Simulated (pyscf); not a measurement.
7 gas-phase steps of one pattern: four-centre exchange on the singlet surface, Cl–H + Ge–H or Cl–H + H–Si or F–H + Ge–H or H–I + H–Si broken and Cl–Ge + H–H or Cl–Si + H–H or F–Ge + H–H or H–H + I–Si formed. PySCF, gas phase, ωB97X-D3(BJ)/def2-SVP geometries. Electronic energies in kcal/mol, from the separated reactants; ΔE‡ at ωB97M-D3(BJ)/def2-TZVP, beside the barrier at r²SCAN/def2-TZVP on the same structures. Rows were drawn at random from the steps of this pattern with a verified saddle, stable references and no exit in the data more than 5 kcal/mol lower.

```csv
row,step,ΔE‡(r²SCAN),ΔE‡
1,Cl–SiH₂–Cl (SMILES Cl[SiH2]Cl) + HCl (SMILES Cl) -> Cl–SiH(Cl)–Cl (SMILES Cl[SiH](Cl)Cl) + H₂ (SMILES [H][H]),35.9,?
2,H₃Si–SiH(SiH₃)–SiH₃ (SMILES [SiH3][SiH]([SiH3])[SiH3]) + HCl (SMILES Cl) -> H₃Si–SiH(SiH₃)–SiH₂–Cl (SMILES [SiH3][SiH]([SiH3])[SiH2]Cl) + H₂ (SMILES [H][H]),29.2,30.8
3,H₃Si–SiH₃ (SMILES [SiH3][SiH3]) + HCl (SMILES Cl) -> H₃Si–SiH₂–Cl (SMILES [SiH3][SiH2]Cl) + H₂ (SMILES [H][H]),30.7,34.4
4,H₃Ge–O–GeH₃ (SMILES [GeH3][O][GeH3]) + HF (SMILES F) → F–GeH₂–O–GeH₃ (SMILES [F][GeH2][O][GeH3]) + H₂ (SMILES [H][H]),26.6,31.3
5,HI (SMILES I) + SiH₄ (SMILES [SiH4]) → H₃Si–I (SMILES [SiH3]I) + H₂ (SMILES [H][H]),32.9,38.4
6,H₃Ge–GeH₃ (SMILES [GeH3][GeH3]) + HCl (SMILES Cl) → Cl–GeH₂–GeH₃ (SMILES [Cl][GeH2][GeH3]) + H₂ (SMILES [H][H]),33.9,37.6
7,GeH₄ (SMILES [GeH4]) + HF (SMILES F) → F–GeH₃ (SMILES [F][GeH3]) + H₂ (SMILES [H][H]),34.3,38.4
```

Task: From a straight line through the complete rows, estimate the missing barrier and say how far the line can be trusted.

Result: Over the 6 complete rows the means are +31.3 (ΔE‡(r²SCAN)) and 35.1 (ΔE‡); least squares gives b = 1.08 and a = 1.4 kcal/mol, with residuals of 1.2 kcal/mol (root mean square; largest 2.1, row 2). For row 1: 1.4 + 1.08 × (+35.9) = 40.2 kcal/mol, an extrapolation. The computed barrier is 41.8 kcal/mol, 1.6 over the line. The scatter is small against the spread of the barriers (30.8 to 38.4 kcal/mol), so the line is a useful rough guide, good to about 2 kcal/mol on these rows, though it rests on only six of them. Each barrier is that of the saddle found. Elements up to Kr have no core potential and no relativistic terms here. Elements past Kr carry the def2 core potentials, without spin-orbit coupling.
